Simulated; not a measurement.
We consider HgS (P3₂21, No. 154), described by r²SCAN-D4 (PAW).

Numerical settings: plane-wave cutoff 560 eV, 12×12×4 k mesh (along the axes of the cell as run), Fermi–Dirac smearing 0.01 eV, scalar-relativistic PAW data made under PBE.

Cell (relaxed at this level):

```yaml
crystal:
  lattice:
    - [2.10013, -3.63753, 0.00000]
    - [2.10013, 3.63753, 0.00000]
    - [0.00000, 0.00000, 9.56905]
  atoms:
    - { symbol: Hg, position: [0.73225, 0.00000, 0.66667] }
    - { symbol: Hg, position: [0.00000, 0.73225, 0.33333] }
    - { symbol: Hg, position: [0.26775, 0.26775, 0.00000] }
    - { symbol: S, position: [0.48398, 0.00000, 0.16667] }
    - { symbol: S, position: [0.00000, 0.48398, 0.83333] }
    - { symbol: S, position: [0.51602, 0.51602, 0.50000] }
```

Q: What does this level give for the bulk modulus B0, band gap and smallest direct gap on the k points sampled?

A: 
- bulk modulus B0: 20.9 GPa
- band gap: 1.78 eV
- smallest direct gap on the k points sampled: 1.82 eV

Note: the bulk modulus comes from volumes at which shape and atoms were relaxed.

Spin–orbit coupling is not included.

Computed values are for the static lattice.
